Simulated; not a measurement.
bcc Ta was calculated with HSE06 (plane waves, PAW), at geometries taken from r²SCAN and not relaxed again with HSE06.

A relaxed, unreconstructed slab of the (100) face has 8 atoms, two equal faces of 10.930 Å² each and an energy of -79458.2388 eV. A bulk cell of 2 atoms with the same orientation and in-plane k mesh has -19865.4554 eV. Energies are extrapolated to zero smearing.

Settings: plane-wave cutoff 500 eV, 8×8×1 k mesh (along the axes of the cell as run), Fermi–Dirac smearing 0.1 eV, scalar-relativistic PAW data made under PBE.

Worked out: γ = (E_slab − N E_bulk per atom)/2A = [-79458.2388 − 8 × (-19865.4554/2)]/(2 × 10.930) = 0.1639 eV/Å². With 16.022 J/m² per eV/Å² this is 2.63 J/m², or 1.79 eV per surface cell and face.

Note: exact exchange on metals is sensitive to the k mesh and can open a false gap; the run warned that its exchange threshold was loose for the stress.

The program is a code for electronic structure.
